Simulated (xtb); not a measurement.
Calculation: GFN2-xTB (xtb).

```
xtb start.xyz --ohess tight --gfn 2 --chrg 0 --uhf 0 --iterations 400

# start.xyz
9

C     -1.004141    -0.204832    -0.011446
C      0.399473     0.361285     0.015921
O      1.330923    -0.709420    -0.024676
H     -1.162275    -0.800756    -0.916415
H     -1.167739    -0.872174     0.841192
H     -1.748696     0.595541     0.018761
H      0.563622     0.936655     0.931925
H      0.569167     1.009017    -0.849358
H      2.219665    -0.315316    -0.005904
```

Output:

```
[...]
         9        2.0000           -0.4503552             -12.2548
        10        2.0000           -0.4079429             -11.1007 (HOMO)
        11                          0.0533400               1.4515 (LUMO)
        12                          0.1263456               3.4380
        13                          0.1321365               3.5956
        14                          0.1527566               4.1567
        15                          0.1818646               4.9488
       ...                                ...                  ...
        18                          0.2709046               7.3717
      -------------------------------------------------------------
                  HL-Gap            0.4612830 Eh           12.5521 eV
             Fermi-level           -0.1773014 Eh           -4.8246 eV


         :::::::::::::::::::::::::::::::::::::::::::::::::::::
         ::                     SUMMARY                     ::
         :::::::::::::::::::::::::::::::::::::::::::::::::::::
         :: total energy             -11.391867431011 Eh    ::
         :: gradient norm              0.000043841481 Eh/a0 ::
         :: HOMO-LUMO gap             12.552148054528 eV    ::
         ::.................................................::
         :: SCC energy               -11.512920339172 Eh    ::
         :: -> isotropic ES            0.025659780657 Eh    ::
         :: -> anisotropic ES          0.002863877154 Eh    ::
         :: -> anisotropic XC          0.002104650404 Eh    ::
         :: -> dispersion             -0.002776530010 Eh    ::
         :: repulsion energy           0.121052908162 Eh    ::
         :: add. restraining           0.000000000000 Eh    ::
         :: total charge               0.000000000000 e     ::
         :::::::::::::::::::::::::::::::::::::::::::::::::::::

           -------------------------------------------------
          |                Numerical Hessian                |
           -------------------------------------------------
step length          :   0.00500
SCC accuracy         :   0.30000
Hessian scale factor :   1.00000
frozen atoms in %    :   0.00000    0
RMS gradient         :   0.00004
estimated CPU  time      0.00 min
estimated wall time      0.00 min

writing file <hessian>.

 projected vibrational frequencies (cm⁻¹)
eigval :       -0.00    -0.00    -0.00     0.00     0.00     0.00
eigval :      203.01   295.11   394.24   837.36   930.34  1040.46
eigval :     1128.14  1152.41  1239.94  1265.21  1365.57  1404.81
eigval :     1474.32  1493.67  1495.62  2853.33  2886.42  3046.31
eigval :     3051.24  3055.18  3567.81
           -------------------------------------------------
          |                Property Printout                |
           -------------------------------------------------

    * Orbital Energies and Occupations

         #    Occupation            Energy/Eh            Energy/eV
      -------------------------------------------------------------
         1        2.0000           -0.6852067             -18.6454
         2        2.0000           -0.6262698             -17.0417
         3        2.0000           -0.5795088             -15.7692
         4        2.0000           -0.5670810             -15.4311
         5        2.0000           -0.5306008             -14.4384
         6        2.0000           -0.5061242             -13.7723
         7        2.0000           -0.4657585             -12.6739
         8        2.0000           -0.4595331             -12.5045
         9        2.0000           -0.4503552             -12.2548
        10        2.0000           -0.4079429             -11.1007 (HOMO)
        11                          0.0533400               1.4515 (LUMO)
        12                          0.1263456               3.4380
        13                          0.1321365               3.5956
        14                          0.1527566               4.1567
        15                          0.1818645               4.9488
        16                          0.2123368               5.7780
        17                          0.2643461               7.1932
        18                          0.2709046               7.3717
      -------------------------------------------------------------
                  HL-Gap            0.4612829 Eh           12.5521 eV
             Fermi-level           -0.1773014 Eh           -4.8246 eV

     #   Z          covCN         q      C6AA      α(0)
     1   6 C        3.751    -0.111    22.677     6.791
     2   6 C        3.672     0.092    19.280     6.293
     3   8 O        1.656    -0.442    21.674     6.285
     4   1 H        0.925     0.055     2.264     2.353
     5   1 H        0.925     0.055     2.264     2.353
     6   1 H        0.925     0.039     2.461     2.453
     7   1 H        0.923     0.015     2.817     2.625
     8   1 H        0.923     0.015     2.817     2.625
     9   1 H        0.805     0.283     0.776     1.384

 Mol. C6AA /au·bohr⁶  :        509.095429
 Mol. C8AA /au·bohr⁸  :      10109.707082
 Mol. α(0) /au        :         33.161454

Wiberg/Mayer (AO) data.
largest (>0.10) Wiberg bond orders for each atom

 ---------------------------------------------------------------------------
     #   Z sym  total        # sym  WBO       # sym  WBO       # sym  WBO
 ---------------------------------------------------------------------------
     1   6 C    3.994 --     2 C    1.018     6 H    0.986     4 H    0.986
                             5 H    0.986
     2   6 C    3.958 --     1 C    1.018     3 O    0.994     8 H    0.973
                             7 H    0.973
     3   8 O    1.951 --     2 C    0.994     9 H    0.907
     4   1 H    0.997 --     1 C    0.986
     5   1 H    0.997 --     1 C    0.986
     6   1 H    0.998 --     1 C    0.986
     7   1 H    1.000 --     2 C    0.973
     8   1 H    1.000 --     2 C    0.973
     9   1 H    0.920 --     3 O    0.907
 ---------------------------------------------------------------------------

Topologies differ in total number of bonds
Writing topology from bond orders to xtbtopo.mol

molecular dipole:
                 x           y           z       tot (Debye)
 q only:        0.025       0.434       0.018
   full:        0.170       0.656       0.027       1.724
molecular quadrupole (traceless):
                xx          xy          yy          xz          yz          zz
 q only:        2.740       1.393      -1.818       0.068      -0.032      -0.922
  q+dip:        2.921       2.388      -2.797       0.106      -0.101      -0.124
   full:        3.460       2.187      -2.686       0.102      -0.071      -0.773

           -------------------------------------------------
          |                Geometry Summary                 |
           -------------------------------------------------

      molecular mass/u    :       46.0685212
   center of mass at/Å    :        0.2865904      -0.1936909      -0.0069776
  moments of inertia/u·Å² :        0.1418817E+02   0.5398202E+02   0.6183623E+02
rotational constants/cm⁻¹ :        0.1188147E+01   0.3122824E+00   0.2726174E+00

 * 8 selected distances

     #   Z          #   Z                                           value/Å
     1   6 C        2   6 C                                       1.5206392 (max)
     2   6 C        3   8 O                                       1.4126844
     1   6 C        4   1 H                                       1.0863896
     1   6 C        5   1 H                                       1.0863896
     1   6 C        6   1 H                                       1.0863518
     2   6 C        7   1 H                                       1.1001602
     2   6 C        8   1 H                                       1.1001602
Molecule has the following symmetry elements: (sigma)
It seems to be the Cs point group
     3   8 O        9   1 H                                       0.9621596 (min)

 * 4 distinct bonds (by element types)

   Z      Z             #   av. dist./Å        max./Å        min./Å
   1 H    6 C           5     1.0918903     1.1001602     1.0863518
   6 C    6 C           1     1.5206392     1.5206392     1.5206392
   1 H    8 O           1     0.9621596     0.9621596     0.9621596
   6 C    8 O           1     1.4126844     1.4126844     1.4126844

           -------------------------------------------------
          |               Frequency Printout                |
           -------------------------------------------------
 projected vibrational frequencies (cm⁻¹)
eigval :       -0.00    -0.00    -0.00     0.00     0.00     0.00
eigval :      203.01   295.11   394.24   837.36   930.34  1040.46
eigval :     1128.14  1152.41  1239.94  1265.21  1365.57  1404.81
eigval :     1474.32  1493.67  1495.62  2853.33  2886.42  3046.31
eigval :     3051.24  3055.18  3567.81
 reduced masses (amu)
   1: 11.17   2: 10.33   3:  9.26   4: 12.15   5: 13.55   6:  6.64   7:  2.66   8:  2.03
   9:  9.98  10:  1.97  11:  8.03  12:  6.76  13:  9.64  14:  5.10  15:  3.97  16:  2.12
  17:  3.80  18:  3.67  19:  1.53  20:  1.71  21:  1.69  22:  1.98  23:  1.42  24:  1.57
  25:  1.96  26:  1.64  27:  1.87
 IR intensities (km·mol⁻¹)
   1:  0.32   2:  0.94   3:  1.64   4:  1.58   5:  0.76   6:  5.55   7:  5.90   8:156.48
   9: 12.37  10:  1.29  11:  9.36  12: 27.30  13: 52.40  14: 15.08  15:106.62  16:  0.70
  17:  9.51  18: 11.35  19:  2.04  20:  6.11  21:  0.77  22: 87.66  23: 70.58  24: 27.42
  25: 28.38  26: 24.47  27:  6.37
 Raman intensities (Ä⁴*amu⁻¹)
   1:  0.00   2:  0.00   3:  0.00   4:  0.00   5:  0.00   6:  0.00   7:  0.00   8:  0.00
   9:  0.00  10:  0.00  11:  0.00  12:  0.00  13:  0.00  14:  0.00  15:  0.00  16:  0.00
  17:  0.00  18:  0.00  19:  0.00  20:  0.00  21:  0.00  22:  0.00  23:  0.00  24:  0.00
  25:  0.00  26:  0.00  27:  0.00
 output can be read by thermo (or use thermo option).
 writing <g98.out> molden fake output.
 recommended (thermochemical) frequency scaling factor: 1.0
           -------------------------------------------------
          |             Thermodynamic Functions             |
           -------------------------------------------------

cs  symmetry found (for desy threshold:  0.10E+00) used in thermo

          ...................................................
          :                      SETUP                      :
          :.................................................:
          :  # frequencies                          21      :
          :  # imaginary freq.                       0      :
          :  linear?                             false      :
          :  only rotor calc.                    false      :
          :  symmetry                               cs      :
          :  rotational number                       1      :
          :  scaling factor                  1.0000000      :
          :  rotor cutoff                   50.0000000 cm⁻¹ :
          :  imag. cutoff                  -20.0000000 cm⁻¹ :
          :.................................................:

    mode    ω/cm⁻¹     T·S(HO)/kcal·mol⁻¹    T·S(FR)/kcal·mol⁻¹   T·S(vib)
   ------------------------------------------------------------------------
       1    203.01    -0.62779 ( 99.63%)    -0.64088 (  0.37%)    -0.62784
       2    295.11    -0.43067 ( 99.92%)    -0.53023 (  0.08%)    -0.43075
   ------------------------------------------------------------------------

   temp. (K)  partition function   enthalpy   heat capacity  entropy
                                   cal/mol     cal/K/mol   cal/K/mol   J/K/mol
 298.15  VIB   2.61                  970.386      7.683      5.165
         ROT  0.166E+05              888.752      2.981     22.294
         INT  0.435E+05             1859.138     10.664     27.459
         TR   0.303E+27             1481.254      4.968     37.391
         TOT                        3340.3921    15.6323    64.8503   271.3336

       T/K    H(0)-H(T)+PV         H(T)/Eh          T*S/Eh         G(T)/Eh
   ------------------------------------------------------------------------
    298.15    0.532325E-02    0.831922E-01    0.308125E-01    0.523797E-01
   ------------------------------------------------------------------------

         :::::::::::::::::::::::::::::::::::::::::::::::::::::
         ::                  THERMODYNAMIC                  ::
         :::::::::::::::::::::::::::::::::::::::::::::::::::::
         :: total free energy         -11.339487714668 Eh   ::
         ::.................................................::
         :: total energy              -11.391867431011 Eh   ::
         :: zero point energy           0.077868925924 Eh   ::
         :: G(RRHO) w/o ZPVE           -0.025489209581 Eh   ::
         :: G(RRHO) contrib.            0.052379716343 Eh   ::
         :::::::::::::::::::::::::::::::::::::::::::::::::::::

optimized geometry written to: xtbopt.xyz

           -------------------------------------------------
          | TOTAL ENERGY              -11.391867431011 Eh   |
          | TOTAL ENTHALPY            -11.308675251418 Eh   |
          | TOTAL FREE ENERGY         -11.339487714668 Eh   |
          | GRADIENT NORM               0.000043842905 Eh/α |
          | HOMO-LUMO GAP              12.552147905957 eV   |
           -------------------------------------------------

------------------------------------------------------------------------
```

Cost: around 0.07 core-seconds (rough).
